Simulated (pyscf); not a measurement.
Thermochemistry of product channels of `[O]=[Ru](=[O])(=[O])=[O]` + `[CH2]=[CH2]` on the singlet surface, in kJ/mol, from ωB97M-D3(BJ)/def2-TZVP energies (ideal gas, 1 atm, RRHO with modes under 100 cm⁻¹ raised to 100, one conformer, R ln 2 for chiral ones without a mode under 150 cm⁻¹). Single points on ωB97X-D3(BJ)/def2-SVP structures (PySCF, gas phase).

```
products                                              ΔE  ΔH(298 K)  ΔG(600 K)   ΔG(900 K)
--------------------------------------------  ----------  ---------  ---------  ----------
`[CH2]=[CH][Ru](=[O])(=[O])(=[O])[OH]`        (withheld)     +111.2     +188.8      +223.4
`[O]=[Ru]1(=[O])[O][CH2][CH2][O]1` [singlet]      -274.4     -259.4     -163.3  (withheld)
```

Problem. Fill in the missing entries.

Solution. 
- `[CH2]=[CH][Ru](=[O])(=[O])(=[O])[OH]`, ΔE: +107.2
- `[O]=[Ru]1(=[O])[O][CH2][CH2][O]1` [singlet], ΔG(900 K): -116.0

These are energies of the channels, which say nothing of barriers. A restricted solution here is unstable towards spin polarisation, so biradical character is likely and single-reference numbers are less safe. Elements past Kr carry the def2 core potentials, without spin-orbit coupling.
